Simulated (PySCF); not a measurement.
**Telling isomers of C₄H₆N₂ apart by NMR**

Theory: shielding tensors at PBE0/pcSseg-1 (GIAO), structure optimised with GFN2-xTB, B3LYP/pcJ-1 coupling constants (spin–dipole term left out of most H,H and C,H couplings), in PySCF 2.14.0 with density-fitted response routines (gas phase, one computed conformer, non-relativistic, fast rotation and ring inversion assumed for equivalent nuclei).

δ = σ(ref) − σ, references computed at the same level: TMS for ¹H, ¹³C. Multiplet labels drop J under 1 Hz and among equivalent protons, and merge close values. Unscaled 3J(H,H) run several per cent high. Shifts are as computed. Against solution values, carbons near 30 ppm lie about +3 ppm off and those near 130 ppm about +5 ppm. Of 1211 compounds with measured shifts, 218 miss one by over three times the rms of a fit or turn the order of signals round; such compounds aren't used in these exercises. OH and NH positions are gas-phase values without hydrogen bonding to other molecules.

(1) Tabulate the signals of `Cc1cc[nH]n1`, `Cc1ncc[nH]1` and their relative energies.

(2) What is the quickest way to tell Cc1cc[nH]n1 from Cc1ncc[nH]1?

## Answers

(1) 
```json
{"SMILES": "Cc1cc[nH]n1", "carbon types": "1×C 2×CH 1×CH3", "δC": "152.0, 131.4, 110.1, 15.9", "δH": "9.20 (br s, 1H), 7.37 (d, 1H), 6.26 (d, 1H), 2.49 (s, 3H)", "E rel. (kcal/mol)": "11.7"}
{"SMILES": "Cc1ncc[nH]1", "carbon types": "1×C 2×CH 1×CH3", "δC": "144.8, 133.9, 118.9, 16.2", "δH": "8.01 (br s, 1H), 7.09 (d, 1H), 6.89 (d, 1H), 2.49 (s, 3H)", "E rel. (kcal/mol)": "0.0"}
```

Energies are electronic energies at PBE0/pcSseg-1 on these geometries, without zero-point or thermal terms, each for the one conformer computed, which needn't be the lowest.

(2) Both give the same number of carbon signals, with the same numbers of each carbon type, so the positions decide. The first has an aromatic CH at 110.1 ppm, the second an aromatic CH next to a ring nitrogen at 118.9 ppm. Their most deshielded carbons lie at 152.0 and 144.8 ppm.

Wall-clock times with 12 atoms in the input: PBE0/pcSseg-1 NMR shielding (2 runs), 11 s each; B3LYP/pcJ-1 indirect spin-spin coupling (2 runs), 26 to 34 s each. They ran on one thread (processor not recorded). The times give a sense of scale, and aren't a controlled comparison.
